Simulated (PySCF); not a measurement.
**Magnetic susceptibility: `n1cc[nH]n1`, C2H3N3**

Geometry:
```tsv
atom	x (Å)	y (Å)	z (Å)
C1	-1.061	0.234	0.052
C2	0.206	0.705	-0.197
N3	0.995	-0.379	-0.015
N4	0.256	-1.433	0.320
N5	-0.965	-1.075	0.362
H6	-2.003	0.740	0.029
H7	0.584	1.666	-0.472
H8	1.996	-0.449	-0.103
```

Method used: GIAO LC-wPBE/STO-3G magnetisability, rotational g tensor and spin-rotation constants, non-relativistic, gas phase (PySCF 2.14.0). Geometry: GFN2-xTB.

Question: How diamagnetic is it, and how anisotropic?

Answer: Isotropic -657 × 10⁻³⁰ J/T², or -39.6 × 10⁻⁶ cm³/mol; principal values -1234, -430, -307 × 10⁻³⁰ J/T², anisotropy 872 × 10⁻³⁰ J/T² (root of half the summed squared differences of the principal values). The susceptibility is in cgs units.

Question: Split it along the inertial axes a, b, c into diamagnetic and paramagnetic parts about the centre of mass, with the quadrupole moment.

Answer: 
| axis | χ (10⁻⁶ cm³/mol) | diamagnetic (10⁻⁶ cm³/mol) | paramagnetic (10⁻⁶ cm³/mol) | summed x² of all electrons (Å²) | quadrupole Θ (D Å) |
| --- | --- | --- | --- | --- | --- |
| a | -20.4 | -165.7 | 145.4 | 33.9 | +3.94 |
| b | -24.0 | -167.7 | 143.7 | 33.4 | -2.19 |
| c | -74.3 | -285.8 | 211.5 | 5.6 | -1.75 |

Anisotropies 2χaa − χbb − χcc = +57.6 and 2χbb − χaa − χcc = +46.7 × 10⁻⁶ cm³/mol. Θ is traceless in Buckingham's convention.

Question: And the rotational g tensor?

Answer: 
```csv
axis,rotational constant (GHz),g,nuclear part,electronic part
a,10.3146,-0.1337,0.5708,-0.7044
b,10.0160,-0.0957,0.5806,-0.6763
c,5.0816,+0.0709,0.5757,-0.5048
```
Asymmetric top; isotopes 12C, 1H, 14N; no vibrational averaging.

Cost: the PySCF run behind this (8 atoms in its input) took 3.2 s (wall time) on one thread of Arm Neoverse V1, with a peak memory of 0.39 GiB. The host was shared, so the time is rough.
